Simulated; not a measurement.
Compare A (`CNC(C)=S`) with its isomer B (`N/C=C/CS`).

Isolated molecules relaxed with PBE0-D4/def2-TZVP; ΔE leaves out vibrations. CBS: MP2 limit from def2 TZ/QZ plus the TZ coupled-cluster correction, frozen cores. DFT in def2-TZVPP. B3LYP here is the variant with VWN-RPA as its local correlation; programs differ in this. One conformer a species, not always the lowest.

(1) Which is lower in electronic energy at CCSD(T)/CBS, and by how much? (Best estimate.)

(2) Give E(B) − E(A) in kcal/mol with B3LYP, HF/def2-TZVPP, r2SCAN-D4, CCSD/def2-TZVPP, PBE0-D4, CCSD(T)/def2-TZVPP, B2PLYP. (Best estimate.)

Largest T1 diagnostic: 0.015.

Answers

(1) The calculation gave: A, by 12.5 kcal/mol.

(2) The calculation gave: B3LYP 13.1, HF/def2-TZVPP 12.0, r2SCAN-D4 15.1, CCSD/def2-TZVPP 12.0, PBE0-D4 13.9, CCSD(T)/def2-TZVPP 12.8, B2PLYP 13.8. None reverses the order clearly.

The D4 term adds +0.8 kcal/mol with B3LYP and +0.4 kcal/mol with PBE0; it sums over pairs of atoms, weighted by their polarisabilities, and B3LYP, whose exchange is more repulsive, gets the larger term. In def2-TZVPP, CCSD(T) changes the Hartree–Fock value by +0.8 kcal/mol (the triples alone add +0.9 kcal/mol) and MP2 changes it by +1.8 kcal/mol.

Wall-clock times of runs on species here (12 atoms): PBE0-D4/def2-TZVPP single point (2 runs), 2.8 to 3.3 s each; CCSD(T)/def2-TZVPP single point (2 runs), 2.9 to 3.3 min each. They ran on 4 threads of Arm Neoverse V1 or Arm Neoverse V2. The hosts were shared with other jobs. The program was a development build.
